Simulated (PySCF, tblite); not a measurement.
# C3H8O: protonation, part 2 of 3

tblite 0.8.0 and PySCF 2.14.0. Atoms count from 0.

## Step 9: Geometry optimisation at PBE0-D3(BJ)/def2-SVP

This step treats C3H9O+, `CCC[OH2+]`.

Job settings and geometry (Å):

```
{"job": {"xc": "PBE0", "basis": "def2-SVP", "d3": "d3bj", "grid": 1, "kind": "geom"}, "charge": 1, "multiplicity": 1}
C     -1.537733     0.002789     0.056874
C     -0.153748     0.106361    -0.580705
C      0.903895    -0.235529     0.448831
O      2.282526    -0.151360    -0.099290
H     -1.720549    -1.003136     0.422547
H     -1.635725     0.697631     0.885481
H     -2.300197     0.240348    -0.677631
H     -0.098625    -0.585296    -1.424183
H     -0.006950     1.123205    -0.951489
H      0.881559     0.450773     1.296787
H      0.795259    -1.256960     0.816592
H      2.456611     0.764036    -0.410356
H      2.377296    -0.781460    -0.847008
```

The log of the run:

```text
step   0  E = -194.29654778  max force = 0.023135
step   1  E = -194.29896280  max force = 0.004251
step   2  E = -194.29904472  max force = 0.002020
step   3  E = -194.29905999  max force = 0.000508
step   4  E = -194.29906304  max force = 0.000372
optimisation converged
```

It took 12 s on 1 thread of Arm Neoverse V2, shared host.

Step by step:

| step | energy from step 0 (eV) | largest force component (eV/Å) |
| --- | --- | --- |
| 0 | 0.0000 | 1.1896 |
| 1 | -0.0657 | 0.2186 |
| 2 | -0.0679 | 0.1039 |
| 3 | -0.0684 | 0.0261 |
| 4 | -0.0684 | 0.0191 |

Distances of close pairs at the start and the end, largest changes first:

| bond | before (Å) | after (Å) | change (Å) |
| --- | --- | --- | --- |
| C2–O3 | 1.486 | 1.521 | +0.036 |
| C1–C2 | 1.515 | 1.501 | -0.015 |
| C0–H4 | 1.086 | 1.100 | +0.014 |
| C0–H5 | 1.086 | 1.100 | +0.014 |
| C0–H6 | 1.085 | 1.098 | +0.013 |
| C1–H7 | 1.092 | 1.104 | +0.011 |
| C1–H8 | 1.092 | 1.104 | +0.011 |
| C2–H10 | 1.091 | 1.098 | +0.007 |

The next job starts from the end point, and lists it.

| at the end point | value |
| --- | --- |
| point group (found at 0.08 Å tolerance) | Cs |
| rotational constants (GHz, main isotopes) | 24.211, 3.564, 3.358 |

## Step 10: Harmonic vibrations (C3H9O+): PBE0-D3(BJ)/def2-SVP

Job settings and geometry (Å):

```
{"job": {"xc": "PBE0", "basis": "def2-SVP", "d3": "d3bj", "grid": 2, "kind": "hessian"}, "charge": 1, "multiplicity": 1}
C     -1.562404     0.015606     0.070587
C     -0.175395     0.106310    -0.561757
C      0.876081    -0.242017     0.450471
O      2.274786    -0.163128    -0.143108
H     -1.776251    -0.999043     0.437657
H     -1.673594     0.719164     0.908785
H     -2.325732     0.266314    -0.677700
H     -0.112062    -0.584295    -1.420278
H     -0.005950     1.128458    -0.941630
H      0.939144     0.447829     1.302245
H      0.832088    -1.274408     0.821315
H      2.531639     0.735599    -0.427957
H      2.423797    -0.783579    -0.883255
```

The log of the run:

```text
coarse grid: 9928 points
cycle   1  E = -194.2304869506  dE =  4.835e-01  |g| = 3.815e-01  |ddm| = 3.211e+00
cycle   2  E = -194.2373064852  dE = -6.820e-03  |g| = 3.603e-01  |ddm| = 7.845e-01
cycle   3  E = -194.2660002024  dE = -2.869e-02  |g| = 5.348e-02  |ddm| = 3.164e-01
cycle   4  E = -194.2665684502  dE = -5.682e-04  |g| = 1.437e-02  |ddm| = 4.902e-02
cycle   5  E = -194.2666049251  dE = -3.647e-05  |g| = 5.843e-03  |ddm| = 1.512e-02
cycle   6  E = -194.2666120004  dE = -7.075e-06  |g| = 5.347e-04  |ddm| = 4.623e-03
final grid: 93184 points
cycle   7  E = -194.2990256680  dE = -2.540e-05  |g| = 8.403e-03  |ddm| = 2.207e-02
cycle   8  E = -194.2990158215  dE =  9.847e-06  |g| = 1.093e-02  |ddm| = 1.532e-02
cycle   9  E = -194.2990424337  dE = -2.661e-05  |g| = 8.269e-04  |ddm| = 8.323e-03
cycle  10  E = -194.2990425709  dE = -1.373e-07  |g| = 1.360e-04  |ddm| = 6.955e-04
cycle  11  E = -194.2990425745  dE = -3.620e-09  |g| = 2.506e-05  |ddm| = 1.196e-04
cycle  12  E = -194.2990425747  dE = -1.310e-10  |g| = 1.020e-05  |ddm| = 2.996e-05
cycle  13  E = -194.2990425747  dE = -2.501e-11  |g| = 1.442e-06  |ddm| = 9.448e-06
converged SCF energy = -194.2990425747

mode    cm-1
  1     130.8
  2     207.2
  3     243.7
  4     245.0
  5     421.4
  6     701.3
  7     770.0
  8     800.1
  9     860.9
 10     929.4
 11     956.7
 12    1063.0
 13    1149.4
 14    1202.0
 15    1309.5
 16    1316.4
 17    1324.9
 18    1389.8
 19    1405.5
 20    1464.8
 21    1472.2
 22    1473.8
 23    1488.0
 24    1653.4
 25    3057.0
 26    3075.1
 27    3116.8
 28    3136.4
 29    3173.0
 30    3189.0
 31    3218.7
 32    3682.5
 33    3766.7
ZPE 319.369  H(298)-E 337.356  G(298)-E 245.501 kJ/mol  S 308.08 J/(mol K)
```

Wall time 2.2 min (1 thread of Arm Neoverse V2, shared host); peak memory 1.5 GiB.

Zero-point energy 319.37 kJ/mol (xTB gave 307.19).

## Step 11: Single point (C3H9O+): wB97X-D3(BJ)/def2-TZVP

Geometry: PBE0-D3(BJ)/def2-SVP.

The job, as its differences from that of step 10:

```diff
@@ -1,2 +1,2 @@
-{"job": {"xc": "PBE0", "basis": "def2-SVP", "d3": "d3bj", "grid": 2, "kind": "hessian"}, "charge": 1, "multiplicity": 1}
+{"job": {"kind": "sp", "xc": "wB97X", "basis": "def2-TZVP", "d3": "d3bj", "grid": 2}, "charge": 1, "multiplicity": 1}
 C     -1.562404     0.015606     0.070587
```

The log of the run:

```text
coarse grid: 9928 points
cycle   1  E = -194.7920426667  dE =  6.762e-01  |g| = 3.964e-01  |ddm| = 2.222e+00
cycle   2  E = -194.8254266579  dE = -3.338e-02  |g| = 2.229e-01  |ddm| = 5.332e-01
cycle   3  E = -194.8345938244  dE = -9.167e-03  |g| = 5.670e-02  |ddm| = 1.359e-01
cycle   4  E = -194.8351951886  dE = -6.014e-04  |g| = 1.939e-02  |ddm| = 4.964e-02
cycle   5  E = -194.8352559106  dE = -6.072e-05  |g| = 4.831e-03  |ddm| = 1.490e-02
cycle   6  E = -194.8352611215  dE = -5.211e-06  |g| = 9.550e-04  |ddm| = 5.514e-03
final grid: 93184 points
cycle   7  E = -194.8261938308  dE = -5.067e-05  |g| = 4.273e-03  |ddm| = 2.516e-02
cycle   8  E = -194.8261949313  dE = -1.100e-06  |g| = 3.754e-03  |ddm| = 3.898e-03
cycle   9  E = -194.8261973553  dE = -2.424e-06  |g| = 4.275e-04  |ddm| = 1.750e-03
cycle  10  E = -194.8261973881  dE = -3.278e-08  |g| = 1.785e-04  |ddm| = 3.874e-04
cycle  11  E = -194.8261973955  dE = -7.458e-09  |g| = 2.481e-05  |ddm| = 1.473e-04
converged SCF energy = -194.8261973955
```

Run time: 5.5 s. Hardware: 1 thread of Arm Neoverse V2, shared host; peak memory 0.63 GiB.

## Step 12: Single point (C₃H₈O): wB97X-D3(BJ)/def2-TZVP in toluene

Geometry: PBE0-D3(BJ)/def2-SVP.

Job settings and geometry (Å):

```
{"job": {"kind": "sp", "xc": "wB97X", "basis": "def2-TZVP", "d3": "d3bj", "grid": 2, "solvent": "toluene"}, "charge": 0, "multiplicity": 1}
C     -1.527663     0.003595     0.043450
C     -0.127105     0.087918    -0.540152
C      0.963426    -0.224110     0.472241
O      2.252331    -0.208735    -0.077791
H     -1.742513    -1.008695     0.421602
H     -1.656654     0.702858     0.885342
H     -2.294035     0.245480    -0.707397
H     -0.016443    -0.606730    -1.389488
H      0.046424     1.100992    -0.948416
H      0.875201     0.469254     1.335411
H      0.811890    -1.238764     0.876528
H      2.414724     0.674617    -0.424445
```

The log of the run:

```text
final grid: 87808 points
cycle   1  E = -194.5176782947  dE = -1.647e-04  |g| = 9.973e-03  |ddm| = 7.868e-02
cycle   2  E = -194.5176880914  dE = -9.797e-06  |g| = 9.411e-03  |ddm| = 1.604e-02
cycle   3  E = -194.5177021631  dE = -1.407e-05  |g| = 1.141e-03  |ddm| = 5.674e-03
cycle   4  E = -194.5177027197  dE = -5.566e-07  |g| = 3.443e-04  |ddm| = 3.288e-03
cycle   5  E = -194.5177027925  dE = -7.276e-08  |g| = 9.486e-05  |ddm| = 1.252e-03
cycle   6  E = -194.5177027957  dE = -3.231e-09  |g| = 2.810e-05  |ddm| = 1.618e-04
converged SCF energy = -194.5177027957
```

It took 5.1 s on 1 thread of Arm Neoverse V2, shared host; peak memory 0.69 GiB.

## Step 13: Single point (C3H9O+): wB97X-D3(BJ)/def2-TZVP in toluene

Geometry: PBE0-D3(BJ)/def2-SVP.

Job settings and geometry (Å):

```
{"job": {"kind": "sp", "xc": "wB97X", "basis": "def2-TZVP", "d3": "d3bj", "grid": 2, "solvent": "toluene"}, "charge": 1, "multiplicity": 1}
C     -1.562404     0.015606     0.070587
C     -0.175395     0.106310    -0.561757
C      0.876081    -0.242017     0.450471
O      2.274786    -0.163128    -0.143108
H     -1.776251    -0.999043     0.437657
H     -1.673594     0.719164     0.908785
H     -2.325732     0.266314    -0.677700
H     -0.112062    -0.584295    -1.420278
H     -0.005950     1.128458    -0.941630
H      0.939144     0.447829     1.302245
H      0.832088    -1.274408     0.821315
H      2.531639     0.735599    -0.427957
H      2.423797    -0.783579    -0.883255
```

The log of the run:

```text
final grid: 93184 points
cycle   1  E = -194.8900380696  dE = -7.033e-04  |g| = 1.106e-02  |ddm| = 1.189e-01
cycle   2  E = -194.8900857205  dE = -4.765e-05  |g| = 5.579e-03  |ddm| = 2.684e-02
cycle   3  E = -194.8900938061  dE = -8.086e-06  |g| = 1.880e-03  |ddm| = 6.830e-03
cycle   4  E = -194.8900952480  dE = -1.442e-06  |g| = 5.662e-04  |ddm| = 4.316e-03
cycle   5  E = -194.8900953289  dE = -8.093e-08  |g| = 2.255e-04  |ddm| = 9.273e-04
cycle   6  E = -194.8900953391  dE = -1.018e-08  |g| = 3.234e-05  |ddm| = 1.925e-04
cycle   7  E = -194.8900953396  dE = -5.502e-10  |g| = 6.657e-06  |ddm| = 1.027e-04
converged SCF energy = -194.8900953396
```

It took 6.2 s on 1 thread of Arm Neoverse V2, shared host; peak memory 0.72 GiB.

## Step 14: Protonation: wB97X-D3(BJ)/def2-TZVP

This step combines the energies above: geometries from PBE0-D3(BJ)/def2-SVP, zero-point and thermal terms from PBE0-D3(BJ)/def2-SVP.

Job settings and geometry (Å):

```
{"job": {"kind": "pa", "geom": {"xc": "PBE0", "basis": "def2-SVP", "d3": "d3bj", "grid": 1}, "hess": 1, "level": {"xc": "wB97X", "basis": "def2-TZVP", "d3": "d3bj", "solvents": ["toluene"]}}, "charge": 0, "multiplicity": 1}
C     -1.527663     0.003595     0.043450
C     -0.127105     0.087918    -0.540152
C      0.963426    -0.224110     0.472241
O      2.252331    -0.208735    -0.077791
H     -1.742513    -1.008695     0.421602
H     -1.656654     0.702858     0.885342
H     -2.294035     0.245480    -0.707397
H     -0.016443    -0.606730    -1.389488
H      0.046424     1.100992    -0.948416
H      0.875201     0.469254     1.335411
H      0.811890    -1.238764     0.876528
H      2.414724     0.674617    -0.424445
```

Output (the driver's rows laid out field by field):

```text
protonation site by site, wB97X-D3(BJ)/def2-TZVP // PBE0-D3(BJ)/def2-SVP

row 1
  formula                 C3H9O
  charge                  1
  multiplicity            1
  smiles                  CCC[OH2+]
  kept                    yes
  pieces                  1
  point_group             Cs
  atom                    3
  element                 O
  electronic              819.08
  enthalpy                791.29
  free_energy             761.14
  solution                toluene 919.78
  share_gas               1.0
  share_solution          toluene 1.0
```

Run time: 4.7 min. Hardware: 1 thread of Arm Neoverse V2, shared host; peak memory 0.72 GiB.

Energy given off on adding a proton (kJ/mol, gas phase, 298 K for the thermal columns):

| site | product | electronic | enthalpy | free energy |
| --- | --- | --- | --- | --- |
| O3 | CCC[OH2+] | 819.1 | 791.3 | 761.1 |

Free energies in a continuum (kJ/mol, same sign; the bare proton is left unsolvated, so these are no solution acidities or basicities): toluene: O3 919.8.

## Step 15: Single point (C₃H₈O): M06-L/aug-pcseg-1

Geometry: PBE0-D3(BJ)/def2-SVP.

The job, as its differences from that of step 14:

```diff
@@ -1,2 +1,2 @@
-{"job": {"kind": "pa", "geom": {"xc": "PBE0", "basis": "def2-SVP", "d3": "d3bj", "grid": 1}, "hess": 1, "level": {"xc": "wB97X", "basis": "def2-TZVP", "d3": "d3bj", "solvents": ["toluene"]}}, "charge": 0, "multiplicity": 1}
+{"job": {"kind": "sp", "xc": "M06-L", "basis": "aug-pcseg-1", "grid": 3}, "charge": 0, "multiplicity": 1}
 C     -1.527663     0.003595     0.043450
```

The log of the run:

```text
coarse grid: 40496 points
cycle   1  E = -194.1928964754  dE =  1.360e-01  |g| = 6.709e-01  |ddm| = 4.559e+00
cycle   2  E = -194.0167538517  dE =  1.761e-01  |g| = 1.135e+00  |ddm| = 2.275e+00
cycle   3  E = -194.2883944913  dE = -2.716e-01  |g| = 1.116e-01  |ddm| = 1.818e+00
cycle   4  E = -194.2904882472  dE = -2.094e-03  |g| = 5.261e-02  |ddm| = 2.558e-01
cycle   5  E = -194.2911617333  dE = -6.735e-04  |g| = 6.798e-03  |ddm| = 1.474e-01
cycle   6  E = -194.2911711599  dE = -9.427e-06  |g| = 2.106e-03  |ddm| = 2.572e-02
final grid: 134904 points
cycle   7  E = -194.2907118556  dE = -2.958e-06  |g| = 3.164e-03  |ddm| = 3.650e-02
cycle   8  E = -194.2907093495  dE =  2.506e-06  |g| = 4.475e-03  |ddm| = 1.168e-02
cycle   9  E = -194.2907144117  dE = -5.062e-06  |g| = 1.414e-04  |ddm| = 6.503e-03
cycle  10  E = -194.2907144143  dE = -2.560e-09  |g| = 1.006e-04  |ddm| = 4.474e-04
cycle  11  E = -194.2907144163  dE = -2.006e-09  |g| = 2.218e-05  |ddm| = 1.543e-04
converged SCF energy = -194.2907144163
```

Run time: 16 s. Hardware: 1 thread of Arm Neoverse V2, shared host; peak memory 0.48 GiB.

## Step 16: Single point (C3H9O+): M06-L/aug-pcseg-1

Geometry: PBE0-D3(BJ)/def2-SVP.

Job settings and geometry (Å):

```
{"job": {"kind": "sp", "xc": "M06-L", "basis": "aug-pcseg-1", "grid": 3}, "charge": 1, "multiplicity": 1}
C     -1.562404     0.015606     0.070587
C     -0.175395     0.106310    -0.561757
C      0.876081    -0.242017     0.450471
O      2.274786    -0.163128    -0.143108
H     -1.776251    -0.999043     0.437657
H     -1.673594     0.719164     0.908785
H     -2.325732     0.266314    -0.677700
H     -0.112062    -0.584295    -1.420278
H     -0.005950     1.128458    -0.941630
H      0.939144     0.447829     1.302245
H      0.832088    -1.274408     0.821315
H      2.531639     0.735599    -0.427957
H      2.423797    -0.783579    -0.883255
```

The log of the run:

```text
coarse grid: 42968 points
cycle   1  E = -194.5440689312  dE =  3.858e-01  |g| = 4.693e-01  |ddm| = 4.697e+00
cycle   2  E = -194.5182453367  dE =  2.582e-02  |g| = 5.694e-01  |ddm| = 1.925e+00
cycle   3  E = -194.5970326738  dE = -7.879e-02  |g| = 6.346e-02  |ddm| = 9.638e-01
cycle   4  E = -194.5979484391  dE = -9.158e-04  |g| = 1.386e-02  |ddm| = 1.426e-01
cycle   5  E = -194.5979798945  dE = -3.146e-05  |g| = 9.616e-03  |ddm| = 4.451e-02
cycle   6  E = -194.5979989240  dE = -1.903e-05  |g| = 1.559e-03  |ddm| = 1.712e-02
cycle   7  E = -194.5979993769  dE = -4.529e-07  |g| = 6.512e-04  |ddm| = 4.421e-03
final grid: 144712 points
cycle   8  E = -194.5973726315  dE = -4.802e-06  |g| = 1.748e-03  |ddm| = 3.333e-02
cycle   9  E = -194.5973720968  dE =  5.346e-07  |g| = 2.409e-03  |ddm| = 6.768e-03
cycle  10  E = -194.5973733487  dE = -1.252e-06  |g| = 2.468e-04  |ddm| = 3.141e-03
cycle  11  E = -194.5973733588  dE = -1.012e-08  |g| = 1.041e-04  |ddm| = 4.927e-04
cycle  12  E = -194.5973733612  dE = -2.386e-09  |g| = 1.964e-05  |ddm| = 1.682e-04
converged SCF energy = -194.5973733612
```

It took 18 s on 1 thread of Arm Neoverse V2, shared host; peak memory 0.49 GiB.

## Step 17: Single point (C3H8O): M06-L/aug-pcseg-1 in benzonitrile

Geometry: PBE0-D3(BJ)/def2-SVP.

Job settings and geometry (Å):

```
{"job": {"kind": "sp", "xc": "M06-L", "basis": "aug-pcseg-1", "grid": 3, "solvent": "benzonitrile"}, "charge": 0, "multiplicity": 1}
C     -1.527663     0.003595     0.043450
C     -0.127105     0.087918    -0.540152
C      0.963426    -0.224110     0.472241
O      2.252331    -0.208735    -0.077791
H     -1.742513    -1.008695     0.421602
H     -1.656654     0.702858     0.885342
H     -2.294035     0.245480    -0.707397
H     -0.016443    -0.606730    -1.389488
H      0.046424     1.100992    -0.948416
H      0.875201     0.469254     1.335411
H      0.811890    -1.238764     0.876528
H      2.414724     0.674617    -0.424445
```

The log of the run:

```text
final grid: 134904 points
cycle   1  E = -194.2970863398  dE = -6.101e-04  |g| = 2.951e-02  |ddm| = 2.882e-01
cycle   2  E = -194.2968335391  dE =  2.528e-04  |g| = 4.829e-02  |ddm| = 1.487e-01
cycle   3  E = -194.2972689814  dE = -4.354e-04  |g| = 3.658e-03  |ddm| = 5.107e-02
cycle   4  E = -194.2972718983  dE = -2.917e-06  |g| = 1.013e-03  |ddm| = 8.005e-03
cycle   5  E = -194.2972720881  dE = -1.898e-07  |g| = 4.774e-04  |ddm| = 2.558e-03
cycle   6  E = -194.2972721459  dE = -5.779e-08  |g| = 6.043e-05  |ddm| = 1.424e-03
cycle   7  E = -194.2972721468  dE = -9.067e-10  |g| = 1.803e-05  |ddm| = 3.072e-04
converged SCF energy = -194.2972721468
```

Run time: 12 s. Hardware: 1 thread of Arm Neoverse V2, shared host; peak memory 0.6 GiB.

(Continued in part 3 of 3.)
